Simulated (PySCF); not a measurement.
Isomers of C5H12S, mass 104.066 u with the commonest isotopes. Method: PBE0-D3(BJ)/def2-SVP geometry optimisation, gas phase (PySCF 2.14.0). One conformer each, none proved a minimum here; rigid rotors.

**Question.** Order these by rotational constant A, smallest first.
A. `[CH3:1][CH2:2][CH2:3][CH2:4][CH2:5][SH:6]` with C1–C2–C3–C4 180°, C2–C3–C4–C5 179°, C3–C4–C5–S6 177°, C4–C5–S6–H 63° (1-pentanethiol)
B. `[CH3:1][C:2]([CH3:3])([CH3:4])[CH2:5][SH:6]` with C2–C5–S6–H 75° (neopentyl mercaptan)
C. `[CH3:1][CH2:2][CH2:3][CH2:4][S:5][CH3:6]` with C1–C2–C3–C4 178°, C2–C3–C4–S5 -62°, C3–C4–S5–C6 -69° (butyl methyl sulfide)

**Answer.** B (4336 MHz), C (5216 MHz), A (14464 MHz).

**Question.** Order these by radius of gyration √(Σ m r²/M), largest first.
A. `[CH3:1][CH2:2][S:3][CH:4]([CH3:5])[CH3:6]` with C1–C2–S3–C4 66°, C2–S3–C4–C5 64°
B. `[CH3:1][C:2]([CH3:3])([CH3:4])[CH2:5][SH:6]` with C2–C5–S6–H 75° (neopentyl mercaptan)
C. `[CH3:1][CH2:2][CH2:3][CH2:4][CH2:5][SH:6]` with C1–C2–C3–C4 180°, C2–C3–C4–C5 179°, C3–C4–C5–S6 177°, C4–C5–S6–H 63°
D. `[CH3:1][CH2:2][CH2:3][CH2:4][S:5][CH3:6]` with C1–C2–C3–C4 178°, C2–C3–C4–S5 -62°, C3–C4–S5–C6 -69°

**Answer.** C (2.525 Å), D (2.067 Å), A (1.876 Å), B (1.853 Å).

**Question.** Order these by rotational constant C, smallest first.
A. `[CH3:1][CH2:2][CH2:3][CH2:4][S:5][CH3:6]` with C1–C2–C3–C4 178°, C2–C3–C4–S5 -62°, C3–C4–S5–C6 -69°
B. `[CH3:1][CH2:2][CH2:3][CH2:4][CH2:5][SH:6]` with C1–C2–C3–C4 180°, C2–C3–C4–C5 179°, C3–C4–C5–S6 177°, C4–C5–S6–H 63°
C. `[CH3:1][CH2:2][S:3][CH:4]([CH3:5])[CH3:6]` with C1–C2–S3–C4 66°, C2–S3–C4–C5 64° (ethyl isopropyl sulfide)
D. `[CH3:1][C:2]([CH3:3])([CH3:4])[CH2:5][SH:6]` with C2–C5–S6–H 75° (neopentyl mercaptan)

**Answer.** B (772.2 MHz), A (1247 MHz), C (1553 MHz), D (1687 MHz).

```
    SMILES  point group  Ia (u·Å²)  Ib (u·Å²)  Ic (u·Å²)      κ  μa (D)  μb (D)  μc (D)
    CCCCCS            –      34.94     637.89     654.48  -1.00    1.55    0.10    0.76
CC(C)(C)CS            –     116.55     298.54     299.63  -1.00    1.27    0.45    0.75
  CCSC(C)C           C1     117.15     290.11     325.33  -0.86    0.20    1.50    0.49
    CCCCSC           C1      96.89     387.26     405.40  -0.97    0.46    0.36    1.39
```

Timing: 4 timed runs behind this (PBE0-D3(BJ)/def2-SVP geometry optimisation; inputs of 18 atoms) took 43 s to 2.2 min of wall time each, on one thread of Intel Xeon Platinum 8259CL (where recorded). Some hosts were shared, so the times are rough.
